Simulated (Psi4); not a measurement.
# A workflow on SiHF2 (SMILES F[SiH]F)

We compute a geometry optimisation (doublet SiHF2, UB3LYP/def2-SVP), then the energy (singlet [SiHF2]+, B3LYP/def2-SVP), then a structure relaxation (singlet [SiHF2]+, B3LYP/def2-SVP), then the energy (doublet SiHF2, UB3LYP/def2-SVP) of F2HSi. 

Program for the calculation: Psi4 1.11.

**1. The system as given**

SiHF2: 4 atoms, total charge 0, spin state doublet. As SMILES, `F[SiH]F`. The coordinates come from a GFN2-xTB (4 decimals) relaxation. The run starts from this shape.

Bond lengths: F1–Si2 1.606 Å, Si2–F3 1.606 Å, Si2–H4 1.439 Å. Angles: F1–Si2–F3 100.4°, F1–Si2–H4 108.6°, F3–Si2–H4 108.6°.

**2. A structure relaxation at UB3LYP/def2-SVP (density fitting) (run 1)**

Contents of f2hsi.sdf:

```

     RDKit          3D

  4  3  0  0  0  0  0  0  0  0999 V2000
    1.2269    0.6530   -0.4103 F   0  0  0  0  0  0  0  0  0  0  0  0
   -0.0281   -0.3429   -0.3011 Si  0  0  0  0  0  3  0  0  0  0  0  0
   -1.2342    0.7162   -0.2528 F   0  0  0  0  0  0  0  0  0  0  0  0
    0.0353   -1.0263    0.9641 H   0  0  0  0  0  0  0  0  0  0  0  0
  2  1  1  0
  3  2  1  0
  4  2  1  0
M  RAD  1   2   2
M  END
$$$$
```

Contents of f2hsi.py:

```python
import psi4
from rdkit import Chem

psi4.set_memory(1600000000)
psi4.set_num_threads(1)
psi4.core.set_output_file('output.dat', False)

rd = Chem.SDMolSupplier('f2hsi.sdf', removeHs=False, sanitize=False)[0]
xyz = rd.GetConformer().GetPositions()
atoms = '\n'.join(f'{a.GetSymbol()} {x:.4f} {y:.4f} {z:.4f}' for a, (x, y, z) in zip(rd.GetAtoms(), xyz))
m = psi4.geometry('0 2\n' + atoms + '')

options = {'reference': 'uks'}
psi4.set_options(options)

result, w = psi4.optimize("b3lyp/def2-SVP", return_wfn=True)
print(f'b3lyp/def2-SVP energy: {result:.10f} Eh')
print(m.to_string(dtype='xyz', units='Angstrom'))
for k, v in sorted(psi4.core.scalar_variables().items()):
    print(f'{k:45s} {v:18.10f}')
```

Command:

```console
$ python f2hsi.py
```

output.dat:

```text
gradient() will perform analytic gradient computation.

   => Loading Basis Set <=

    Name: DEF2-SVP
    Role: ORBITAL
    Keyword: BASIS

         ---------------------------------------------------------
                                   SCF
                              UKS Reference
                        1 Threads,   1525 MiB Core
         ---------------------------------------------------------

  ==> Geometry <==

    Molecular point group: c1
    Full point group: C1

    Geometry (in Angstrom), charge = 0, multiplicity = 2:

       Center              X                  Y                   Z               Mass
    ------------   -----------------  -----------------  -----------------  -----------------
         F            1.240176247717     0.423309990463    -0.110963134240    18.998403162730
         SI          -0.014823752283    -0.572590009537    -0.001763134240    27.976926534650
         F           -1.220923752283     0.486509990463     0.046536865760    18.998403162730
         H            0.048576247717    -1.255990009537     1.263436865760     1.007825032230

  Running in c1 symmetry.

  Rotational constants: A =      0.83100  B =      0.28475  C =      0.21977 [cm^-1]
  Rotational constants: A =  24912.87806  B =   8536.49418  C =   6588.65538 [MHz]
  Nuclear repulsion =  109.411760592478046

  Charge       = 0
  Multiplicity = 2
  Electrons    = 33
  Nalpha       = 17
  Nbeta        = 16

  ==> Algorithm <==

  SCF Algorithm Type is DF.
  DIIS enabled.
  MOM disabled.
  Fractional occupation disabled.
  Guess Type is SAD.
  Energy threshold   = 1.00e-08
  Density threshold  = 1.00e-08
  Integral threshold = 1.00e-12

  ==> Primary Basis <==

  Basis Set: DEF2-SVP
    Blend: DEF2-SVP
    Number of shells: 23
    Number of basis functions: 51
    Number of Cartesian functions: 54
    Spherical Harmonics?: true
    Max angular momentum: 2

  ==> DFT Potential <==

   => LibXC <=

    Version 7.1.2

   => Composite Functional: B3LYP <=

    B3LYP Hyb-GGA Exchange-Correlation Functional

    Deriv               =              1
    GGA                 =           TRUE
    Meta                =          FALSE

    Exchange Hybrid     =           TRUE
    MP2 Hybrid          =          FALSE

   => Exchange Functionals <=

    0.0800   Slater exchange
    0.7200         Becke 88

   => Exact (HF) Exchange <=

    0.2000               HF

   => Correlation Functionals <=

    0.1900   Vosko, Wilk & Nusair (VWN5_RPA)
    0.8100   Lee, Yang & Parr

   => LibXC Density Thresholds  <==

    XC_HYB_GGA_XC_B3LYP:  1.00E-15

   => Molecular Quadrature <=

    Radial Scheme          =       TREUTLER
    Pruning Scheme         =           NONE
    Nuclear Scheme         =       TREUTLER

    Blocking Scheme        =         OCTREE
    BS radius alpha        =              1
    Pruning alpha          =              1
    Radial Points          =             75
    Spherical Points       =            302
    Total Points           =          87293
    Total Blocks           =            696
    Max Points             =            256
    Max Functions          =             50
    Weights Tolerance      =       1.00E-15

   => Loading Basis Set <=

    Name: (DEF2-SVP AUX)
    Role: JKFIT
    Keyword: DF_BASIS_SCF

  ==> Integral Setup <==

  DFHelper Memory: AOs need 0.007 GiB; user supplied 1.006 GiB.
  SCF_SUBTYPE=INCORE selected. In-core MEM_DF algorithm will be used.
  Using in-core AOs.

  ==> MemDFJK: Density-Fitted J/K Matrices <==

    J tasked:                   Yes
    K tasked:                   Yes
    wK tasked:                   No
    Memory [MiB]:              1030
    Algorithm:                 Core
    Schwarz Cutoff:           1E-12
    Mask sparsity (%):       0.2307
    Fitting Condition:        1E-10

   => Auxiliary Basis Set <=

  Basis Set: (DEF2-SVP AUX)
    Blend: DEF2-UNIVERSAL-JKFIT
    Number of shells: 94
    Number of basis functions: 300
    Number of Cartesian functions: 361
    Spherical Harmonics?: true
    Max angular momentum: 4

  Cached 100.0% of DFT collocation blocks in 0.112 [GiB].

  Minimum eigenvalue in the overlap matrix is 3.4000942774E-02.
  Reciprocal condition number of the overlap matrix is 9.7222010167E-03.
    Using symmetric orthogonalization.

  ==> Pre-Iterations <==

  SCF Guess: Superposition of Atomic Densities via on-the-fly atomic UHF (no occupation information).

   -------------------------
    Irrep   Nso     Nmo
   -------------------------
     A         51      51
   -------------------------
    Total      51      51
   -------------------------

  ==> Iterations <==

                           Total Energy        Delta E     RMS |[F,P]|

   @DF-UKS iter SAD:  -489.15958222548801   -4.89160e+02   0.00000e+00
   @DF-UKS iter   1:  -489.51210184508147   -3.52520e-01   9.96562e-03 DIIS/ADIIS
   @DF-UKS iter   2:  -489.37734310030851    1.34759e-01   1.61800e-02 DIIS/ADIIS
   @DF-UKS iter   3:  -489.59716438439818   -2.19821e-01   5.53137e-04 DIIS/ADIIS
   @DF-UKS iter   4:  -489.59764661874055   -4.82234e-04   1.07893e-04 DIIS/ADIIS
   @DF-UKS iter   5:  -489.59766354961977   -1.69309e-05   1.72516e-05 DIIS
   @DF-UKS iter   6:  -489.59766411526215   -5.65642e-07   5.24932e-06 DIIS
   @DF-UKS iter   7:  -489.59766417290973   -5.76476e-08   1.20655e-06 DIIS
   @DF-UKS iter   8:  -489.59766417723540   -4.32567e-09   5.46061e-07 DIIS
   @DF-UKS iter   9:  -489.59766417759317   -3.57772e-10   4.13207e-07 DIIS
   @DF-UKS iter  10:  -489.59766417776700   -1.73827e-10   5.04178e-08 DIIS
   @DF-UKS iter  11:  -489.59766417777212   -5.11591e-12   6.67055e-09 DIIS
  Energy and wave function converged.

[... 7 lines left out ...]
   @Spin Contamination Metric:   1.493821595E-03
[... 2 lines left out ...]
   @S   Expected:                5.000000000E-01
[... 47 lines left out ...]
  @DF-UKS Final Energy:  -489.59766417777212
[... 5 lines left out ...]
    Two-Electron Energy =                 333.1653181886935613
[... 2 lines left out ...]
    VV10 Nonlocal Energy =                  0.0000000000000000
[... 25 lines left out ...]
 Dipole Y            :          1.3171639           -2.0482181           -0.7310541
[... 119 lines left out ...]
	                                 ==> Convergence Check <==
[... 8 lines left out ...]
	  Convergence Criteria     1.00e-06 *    3.00e-04 *             o    1.20e-03 *             o~
[... 136 lines left out ...]
   @DF-UKS iter   0:  -489.56888273165634   -4.89569e+02   2.40605e-03
[... 2 lines left out ...]
   @DF-UKS iter   3:  -489.60085530940609   -4.47086e-05   9.16588e-05 DIIS
[... 2 lines left out ...]
   @DF-UKS iter   6:  -489.60086233670700   -1.06472e-08   6.16162e-07 DIIS
[... 2 lines left out ...]
   @DF-UKS iter   9:  -489.60086233818708   -3.69482e-12   5.34629e-08 DIIS
[... 10 lines left out ...]
   @Spin Contamination Metric:   1.721646772E-03
[... 2 lines left out ...]
   @S   Expected:                5.000000000E-01
[... 9 lines left out ...]
  @DF-UKS Final Energy:  -489.60086233818993
[... 5 lines left out ...]
    Two-Electron Energy =                 331.2999067336704684
[... 2 lines left out ...]
    VV10 Nonlocal Energy =                  0.0000000000000000
[... 25 lines left out ...]
 Dipole Y            :          1.3880985           -2.0402760           -0.6521774
[... 88 lines left out ...]
	                                 ==> Convergence Check <==
[... 8 lines left out ...]
	  Convergence Criteria     1.00e-06 *    3.00e-04 *             o    1.20e-03 *             o
[... 99 lines left out ...]
   @DF-UKS iter   0:  -489.59730667895099   -4.89597e+02   4.12370e-04
[... 2 lines left out ...]
   @DF-UKS iter   3:  -489.60096377964800   -7.40014e-07   1.33318e-05 DIIS
[... 2 lines left out ...]
   @DF-UKS iter   6:  -489.60096393028334   -2.00828e-10   7.68403e-08 DIIS
[... 2 lines left out ...]
   @DF-UKS iter   9:  -489.60096393030966   -2.27374e-13   6.91965e-09 DIIS
[... 10 lines left out ...]
   @S^2 Expected:                7.500000000E-01
[... 2 lines left out ...]
   @S   Observed:                5.000000000E-01
[... 12 lines left out ...]
    Nuclear Repulsion Energy =            107.3033641860957488
[... 2 lines left out ...]
    DFT Exchange-Correlation Energy =     -34.1149750156015799
[... 2 lines left out ...]
    Total Energy =                       -489.6009639303096606
[... 25 lines left out ...]
 Dipole Z            :         -1.2598681            1.2643074            0.0044393
[... 89 lines left out ...]
	Measures of convergence in internal coordinates in au.
[... 73 lines left out ...]
    Weights Tolerance      =       1.00E-15
[... 22 lines left out ...]
   @DF-UKS iter   1:  -489.60097067354565    8.30493e-05   1.06376e-05 DIIS
[... 2 lines left out ...]
   @DF-UKS iter   4:  -489.60097088510867   -3.87291e-09   3.48794e-07 DIIS
[... 2 lines left out ...]
   @DF-UKS iter   7:  -489.60097088556626   -6.70752e-12   7.23582e-09 DIIS
[... 10 lines left out ...]
   @S^2 Expected:                7.500000000E-01
[... 2 lines left out ...]
   @S   Observed:                5.000000000E-01
[... 12 lines left out ...]
    Nuclear Repulsion Energy =            107.2625942664067793
[... 2 lines left out ...]
    DFT Exchange-Correlation Energy =     -34.1149791849742954
[... 2 lines left out ...]
    Total Energy =                       -489.6009708855662552
[... 25 lines left out ...]
 Dipole Z            :         -1.2561266            1.2635771            0.0074506
[... 89 lines left out ...]
	Measures of convergence in internal coordinates in au.
[... 73 lines left out ...]
    Weights Tolerance      =       1.00E-15
[... 22 lines left out ...]
   @DF-UKS iter   1:  -489.60097096428706    2.67796e-04   4.94054e-06 DIIS
[... 2 lines left out ...]
   @DF-UKS iter   4:  -489.60097099941868   -3.78236e-10   1.31889e-07 DIIS
[... 2 lines left out ...]
   @DF-UKS iter   7:  -489.60097099947927   -3.41061e-13   5.03038e-09 DIIS
[... 10 lines left out ...]
   @S^2 Expected:                7.500000000E-01
[... 2 lines left out ...]
   @S   Observed:                5.000000000E-01
[... 31 lines left out ...]
    Beta Virtual:

      17A     -0.122829    18A      0.032892    19A      0.051978
      20A      0.102538    21A      0.180670    22A      0.341349
      23A      0.405248    24A      0.418786    25A      0.467509
[... 8 lines of this table left out ...]
      50A      3.438189    51A      3.555359

    Final Occupation by Irrep:
              A
    DOCC [    16 ]
    SOCC [     1 ]
    NA   [    17 ]
    NB   [    16 ]

  @DF-UKS Final Energy:  -489.60097099947927

   => Energetics <=

    Nuclear Repulsion Energy =            107.2644884992366485
    One-Electron Energy =                -893.6840294197502317
    Two-Electron Energy =                 330.9336783760023764
    DFT Exchange-Correlation Energy =     -34.1151084549680732
    Empirical Dispersion Energy =           0.0000000000000000
    VV10 Nonlocal Energy =                  0.0000000000000000
    Total Energy =                       -489.6009709994792729

  UHF NO Occupations:
  HONO-2 :   15  A 1.9998991
  HONO-1 :   16  A 1.9993221
  HONO-0 :   17  A 1.0000000
  LUNO+0 :   18  A 0.0006779
  LUNO+1 :   19  A 0.0001009
  LUNO+2 :   20  A 0.0000292
  LUNO+3 :   21  A 0.0000164

Computation Completed

Properties will be evaluated at   0.000000,   0.000000,   0.000000 [a0]

Properties computed using the SCF density matrix

 Multipole Moments:

 ------------------------------------------------------------------------------------
     Multipole            Electronic (a.u.)      Nuclear  (a.u.)        Total (a.u.)
 ------------------------------------------------------------------------------------

 L = 1.  Multiply by 2.5417464519 to convert [e a0] to [Debye]
 Dipole X            :         -0.0442016            0.0288691           -0.0153325
 Dipole Y            :          1.4052977           -2.0241440           -0.6188463
 Dipole Z            :         -1.2548021            1.2635992            0.0087971
 Magnitude           :                                                    0.6190987

 ------------------------------------------------------------------------------------

	total time  =          3 seconds =       0.05 minutes

         ------------------------------------------------------------
                                   SCF GRAD
         ------------------------------------------------------------

  ==> Geometry <==

    Molecular point group: c1
    Full point group: C1

    Geometry (in Angstrom), charge = 0, multiplicity = 2:

       Center              X                  Y                   Z               Mass
    ------------   -----------------  -----------------  -----------------  -----------------
         F            1.311652629935     0.395110991185    -0.111059161541    18.998403162730
         SI          -0.014332294863    -0.535792508967    -0.008911954267    27.976926534650
         F           -1.293184124863     0.462017100763     0.055628455173    18.998403162730
         H            0.049712453723    -1.284188574763     1.292311616949     1.007825032230

  Nuclear repulsion =  107.264488499236649

   => Molecular Quadrature <=

    Radial Scheme          =       TREUTLER
    Pruning Scheme         =           NONE
    Nuclear Scheme         =       TREUTLER

    Blocking Scheme        =         OCTREE
    BS radius alpha        =              1
    Pruning alpha          =              1
    Radial Points          =             75
    Spherical Points       =            302
    Total Points           =          87330
    Total Blocks           =            698
    Max Points             =            256
    Max Functions          =             50
    Weights Tolerance      =       1.00E-15

  -Total Gradient:
     Atom            X                  Y                   Z
    ------   -----------------  -----------------  -----------------
       1        0.000028624801    -0.000040280522     0.000003521359
       2       -0.000006466820    -0.000225219773    -0.000011071184
       3       -0.000029996912    -0.000038747336     0.000007265661
       4        0.000001090070    -0.000018309456     0.000024290494

	total time  =          0 seconds =       0.00 minutes

    			-----------------------------------------

    			 OPTKING 3.0: for geometry optimizations

    			        with contributions from

    			-----------------------------------------

	                            ===> Fragment 1 <==

	 Z (Atomic Numbers)          Masses                          Geom
	       9.000000            18.998403          2.47866424  0.74665156 -0.20987140
	      14.000000            27.976927         -0.02708411 -1.01250110 -0.01684115
	       9.000000            18.998403         -2.44376383  0.87308579  0.10512255
	       1.000000             1.007825          0.09394292 -2.42676470  2.44211502

	 - Coordinate -           - BOHR/RAD -       - ANG/DEG -
	 R(1,2)           =         3.067679           1.623346
	 R(2,3)           =         3.067679           1.623346
	 R(2,4)           =         2.839235           1.502458
[... 5 lines of this table left out ...]
	 O(4,2,1,3)       =         1.031295          59.088832

	        --- Internal Coordinate Step in ANG or DEG, aJ/ANG or AJ/DEG ---
	-------------------------------------------------------------------------------
	           Coordinate      Previous         Force          Change          New
	           ----------      --------        ------          ------        ------
	               R(1,2)       1.62335       -0.00044       -0.00007       1.62327
	               R(2,3)       1.62335       -0.00044       -0.00007       1.62327
	               R(2,4)       1.50246        0.00022        0.00004       1.50250
[... 5 lines of this table left out ...]
	           O(4,2,1,3)      59.08883       -0.00000       -0.02260      59.06623
	-------------------------------------------------------------------------------

	                                 ==> Convergence Check <==

	Measures of convergence in internal coordinates in au.

	Criteria marked as inactive (o), active & met (*), and active & unmet ( ).

	----------------------------------------------------------------------------------------------
	   Step    Total Energy     Delta E     Max Force     RMS Force      Max Disp      RMS Disp
	----------------------------------------------------------------------------------------------
	  Convergence Criteria     1.00e-06 *    3.00e-04 *             o    1.20e-03 *             o
	----------------------------------------------------------------------------------------------
	     5    -489.60097100   -1.14e-07 *    5.35e-05 *    3.31e-05 o    4.88e-04 *    3.01e-04 o  ~
	----------------------------------------------------------------------------------------------

Next Geometry in Ang
	Fragment 1 (Ang)

	    F   1.3117410490   0.3950543969  -0.1111246014
	   Si  -0.0143196557  -0.5355935461  -0.0087946505
	    F  -1.2932828970   0.4619652533   0.0555750537
	    H   0.0497101676  -1.2842790958   1.2923131545

    Final optimized geometry and variables:
    Molecular point group: c1
    Full point group: C1

    Geometry (in Angstrom), charge = 0, multiplicity = 2:

    F            1.311652629935     0.395110991185    -0.111059161541
    SI          -0.014332294863    -0.535792508967    -0.008911954267
    F           -1.293184124863     0.462017100763     0.055628455173
    H            0.049712453723    -1.284188574763     1.292311616949

[set-up sections that repeat, and orbital energies of the middle runs, are left out above]
```

Standard output:

```text
Some dependencies such as QCElemental have not yet finished migration to pydantic v2. If issues are encountered please downgrade pydantic or upgrade QCElemental as appropriate
	Energy ratio indicates iffy step.
	Intrafrag trust radius decreased to   0.25.
Optimizer: Optimization complete!
b3lyp/def2-SVP energy: -489.6009709995 Eh
4
0 2 F2HSi
F                     1.311652629935     0.395110991185    -0.111059161541
Si                   -0.014332294863    -0.535792508967    -0.008911954267
F                    -1.293184124863     0.462017100763     0.055628455173
H                     0.049712453723    -1.284188574763     1.292311616949

CURRENT ENERGY                                   -489.6009709995
CURRENT REFERENCE ENERGY                         -489.6009709995
DD SOLVATION ENERGY                                 0.0000000000
DFT FUNCTIONAL TOTAL ENERGY                      -489.6009709995
DFT TOTAL ENERGY                                 -489.6009709995
DFT VV10 ENERGY                                     0.0000000000
DFT XC ENERGY                                     -34.1151084550
GRID ELECTRONS ALPHA                               16.9999460271
GRID ELECTRONS BETA                                15.9999484545
GRID ELECTRONS TOTAL                               32.9998944815
NUCLEAR REPULSION ENERGY                          107.2644884992
ONE-ELECTRON ENERGY                              -893.6840294198
OPTIMIZATION ITERATIONS                             5.0000000000
PCM POLARIZATION ENERGY                             0.0000000000
PE ENERGY                                           0.0000000000
SCF ITERATION ENERGY                             -489.6009709995
SCF ITERATIONS                                      7.0000000000
SCF TOTAL ENERGY                                 -489.6009709995
TWO-ELECTRON ENERGY                               330.9336783760
XC GRID RADIAL POINTS                              75.0000000000
XC GRID SPHERICAL POINTS                          302.0000000000
XC GRID TOTAL POINTS                            87330.0000000000
```

Run time: 19 s. Hardware: 1 thread of Intel Xeon 6975P-C (Granite Rapids), shared host; peak memory 0.37 GiB.

The path in brief:

```csv
step,energy from the first frame kept (eV),largest force (eV/Å)
0,0.0000,1.2173
1,-0.0870,0.1510
2,-0.0898,0.0726
3,-0.0900,0.0316
4,-0.0900,0.0116
```

After the run. Bond lengths: F1–Si2 1.623 Å, Si2–F3 1.623 Å, Si2–H4 1.502 Å. Angles: F1–Si2–F3 107.1°, F1–Si2–H4 107.8°, F3–Si2–H4 107.8°.

(Part 1 of 3 ends here.)
